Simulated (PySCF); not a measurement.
B3LYP has the VWN-RPA correlation part, as in Gaussian. 

Cartesian coordinates (Å):
SMILES: C1C(=C)C1
```xyz
10

C      1.6275     0.2359     0.3200
C      0.3496     0.0507     0.0687
C     -0.8302    -0.8041     0.1888
C     -0.8866     0.5552    -0.5264
H      2.2087    -0.5036     0.8582
H      2.1407     1.1339    -0.0030
H     -0.8922    -1.6977    -0.4218
H     -1.3193    -0.8871     1.1527
H     -1.4125     1.3637    -0.0314
H     -0.9856     0.5530    -1.6059
```
Charge 0, multiplicity 1.

Problem. Estimate the total energy, HOMO–LUMO gap, HOMO, LUMO and dipole moment that B3LYP-D3(BJ)/def2-TZVP in PySCF returns for this input.

Solution. 
| Item | Result |
|---|---|
| total energy | -156.0360 Ha |
| HOMO–LUMO gap | 7.10 eV |
| HOMO | -7.20 eV |
| LUMO | -0.10 eV |
| dipole moment | 0.45 D |
